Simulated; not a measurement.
**CHO2 (SMILES [O]C=O): UHSE06/STO-3G**

What is the energy change on altering one bond length of CHO2 at UHSE06/STO-3G? 

The results are computed with an electronic-structure code.

54 further runs of the same task are left out: 9 that didn't finish, 45 set aside as unsound or not needed.

**1. The system as given**

CHO2: 4 atoms, total charge 0, spin state doublet. As SMILES, `[O]C=O`. Geometry: relaxed at PBE0-D4/def2-TZVP.

Bond lengths: O1–C2 1.215 Å, C2–O3 1.215 Å, C2–H4 1.171 Å. Angles: O1–C2–O3 145.7°, O1–C2–H4 107.1°, O3–C2–H4 107.1°.

**2. The energy at UHSE06/STO-3G**

Input file job.yaml:

```yaml
crystal:
  periodic: [false, false, false]
  atoms:
    - {symbol: O, position_ang: [-1.139100, 0.040200, 0.481900]}
    - {symbol: C, position_ang: [-0.004500, -0.097700, 0.071000]}
    - {symbol: O, position_ang: [1.014500, -0.755200, 0.138000]}
    - {symbol: H, position_ang: [0.184800, 0.752600, -0.711300]}
basis:
  gaussian: {orbitals: STO-3G}
total_charge: 0
magnetization: {spin_polarized: true, initial_magnetization: 1}
hamiltonian: {xc: hse06}
accuracy: high
```

Run with:

```
dft run job.yaml --threads 1 --pin off --max-ram 2610MiB --events-out events.jsonl --progress --plain --runs-dir runs
```

Output:

```text
Warning: RAYON_NUM_THREADS=1 ignored (pool sized by the plan → 1); use --threads N
Functional definition: HSE06
  name "HSE06"
  parameter a = 0.25
  parameter omega = 0.11/bohr
  exchange = pbe_x - a*pbe_x_sr(omega) + a*exact_x_sr(omega)
  correlation = pbe_c
276 factors; integrals over basis functions are off by at most 2.1e-8 eV
45 factors; integrals over basis functions are off by at most 4.1e-10 eV
mean field evaluation 1: about -5067.0737 eV, gradient 1.9e1 eV
mean field evaluation 2: about -5065.9587 eV, gradient 2.5e1 eV
mean field evaluation 4: about -5069.2121 eV, gradient 2.3e-1 eV
mean field evaluation 8: about -5069.2085 eV, gradient 6.2e-3 eV
mean field evaluation 16: about -5069.2085 eV, gradient 6.5e-6 eV
mean field evaluation 32: about -5069.1955 eV, gradient 6.0e-1 eV
mean field -5069.20853071 eV, -186.2899774708 hartree, gradient 6.9e-8 eV, S^2 0.756055; 4 other end points of the search recorded, 0 dependent functions left out
reference -5069.20853190 eV, -186.2899775145 hartree; 12, 11 occupied and 4, 5 virtual orbitals, 276 factors
Total energy: -5069.20853190 eV, -186.2899775145 hartree
```

It took 2.3 s on 1 thread of Intel Xeon Platinum 8259CL at 2.50GHz (Skylake/Cascade Lake), shared host; peak memory 0.13 GiB.

**3. The distorted shape**

Input file in.yaml:

```yaml
crystal:
  periodic: [false, false, false]
  atoms:
    - symbol: O
      position_ang: [-1.422742, 0.074674, 0.584622]
    - symbol: C
      position_ang: [-0.004500, -0.097700, 0.071000]
    - symbol: O
      position_ang: [1.014500, -0.755200, 0.138000]
    - symbol: H
      position_ang: [0.184800, 0.752600, -0.711300]
basis:
  gaussian:
    orbitals: STO-3G
magnetization:
  spin_polarized: true
  initial_magnetization: 1
hamiltonian:
  xc: hse06
accuracy: high
```

Run with:

```
dft run in.yaml --threads 1 --pin off --max-ram 2610MiB --events-out events.jsonl --progress --plain --runs-dir runs
```

Output:

```text
Warning: RAYON_NUM_THREADS=1 ignored (pool sized by the plan → 1); use --threads N
Functional definition: HSE06
  name "HSE06"
  parameter a = 0.25
  parameter omega = 0.11/bohr
  exchange = pbe_x - a*pbe_x_sr(omega) + a*exact_x_sr(omega)
  correlation = pbe_c
272 factors; integrals over basis functions are off by at most 2.3e-8 eV
46 factors; integrals over basis functions are off by at most 4.5e-10 eV
mean field evaluation 1: about -5065.9000 eV, gradient 2.1e1 eV
mean field evaluation 2: about -5035.5769 eV, gradient 7.5e1 eV
mean field evaluation 4: about -5068.5273 eV, gradient 1.0e1 eV
mean field evaluation 8: about -5069.3113 eV, gradient 2.3e-1 eV
mean field evaluation 16: about -5069.3137 eV, gradient 4.9e-4 eV
mean field evaluation 32: about -5069.0319 eV, gradient 1.8e0 eV
mean field -5069.31366498 eV, -186.2938410836 hartree, gradient 1.5e-8 eV, S^2 0.755558; 2 other end points of the search recorded, 0 dependent functions left out
reference -5069.31366609 eV, -186.2938411247 hartree; 12, 11 occupied and 4, 5 virtual orbitals, 272 factors
Total energy: -5069.31366609 eV, -186.2938411247 hartree
```

It took 2.4 s on 1 thread of Intel Xeon Platinum 8259CL at 2.50GHz (Skylake/Cascade Lake), shared host; peak memory 0.13 GiB.

**4. Summary of results**

Level: UHSE06/STO-3G.

| quantity | value |
| --- | --- |
| first shape: total energy | -186.28998 Eh |
| first shape: ⟨S²⟩ | 0.756 |
| distorted shape: total energy | -186.29384 Eh |
| distorted shape: ⟨S²⟩ | 0.756 |
| energy change with the O1–C2 bond stretched from 1.215 to 1.518 Å | -0.105 eV |

With the O1–C2 bond stretched from 1.215 to 1.518 Å the energy falls by 0.11 eV (10.1 kJ/mol). The first shape isn't relaxed at this level, so the change isn't measured from a minimum. The minimal basis adds a large error of its own.
